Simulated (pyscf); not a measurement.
H₃C–In(CH₃)–CH₃ (SMILES [CH3][In]([CH3])[CH3]) + H₂O (SMILES O) → H₃C–In(CH₃)–OH (SMILES [CH3][In]([CH3])[OH]) + CH₄ (SMILES C), a four-centre exchange (singlet surface; C–In, H–O broken, In–O, C–H formed). Optimised with ωB97X-D3(BJ)/def2-SVP in PySCF. Energies in kcal/mol from the separated reactants.

Small-basis levels: PySCF, no dispersion term, spherical d functions. AM1 to PM7: differences of heats of formation from MOPAC. GFN2-xTB: tblite. Cost: rough CPU time at the saddle relative to B3LYP/6-31G*+LANL2DZ, from one job on a shared machine.

| level | barrier | reaction energy | cost |
|---|---|---|---|
| MP2/6-31G*+LANL2DZ | 4.8 | -31.2 | 0.1 |
| SVWN5/6-31G*+LANL2DZ | -13.2 | -28.4 | 1.0 |
| BP86/6-31G*+LANL2DZ | -1.5 | -29.8 | 2 |
| B3LYP/LANL2DZ | 0.0 | -33.2 | 0.9 |
| B3LYP/6-31G*+LANL2DZ | 2.7 | -30.5 | 1 |
| M06-2X/6-31G*+LANL2DZ | 2.2 | -26.2 | 3 |
| B3LYP/6-311+G**+LANL2DZ | 9.5 | -24.0 | 2 |
| PBE/def2-SVP | 0.4 | -21.8 | 3 |
| B3LYP/def2-SVP | 6.7 | -22.2 | 2 |
| GFN2-xTB | 4.6 | -33.5 | – |
| AM1 | 37.3 | +23.9 | – |
| PM7 | 28.8 | -9.5 | – |
| ωB97M-D3(BJ)/def2-TZVP | 10.6 | -18.6 | – |

Against the last row the barrier runs from -23.7 (SVWN5/6-31G*+LANL2DZ) to +26.8 kcal/mol (AM1). At SVWN5/6-31G*+LANL2DZ, BP86/6-31G*+LANL2DZ the saddle lies under the separated reactants, which a saddle behind an adduct can do without the step losing its barrier. All rows are single points on the ωB97X-D3(BJ)/def2-SVP geometries. ωB97M-D3(BJ)/def2-TZVP has limits of its own. On the reactant side the descent ends in an adduct with a In–O contact, 12.4 kcal/mol under the separated species and 21.7 kcal/mol under the saddle at ωB97X-D3(BJ)/def2-TZVP. What is counted as formed (In–O) is already present as a longer contact in the reactant adduct; forming that adduct is a step of its own. This is the saddle that the search found; another between the same sides may lie lower. In carries the def2 core potential in the def2 rows and that of LANL2DZ in the LANL2DZ rows, without spin-orbit coupling.
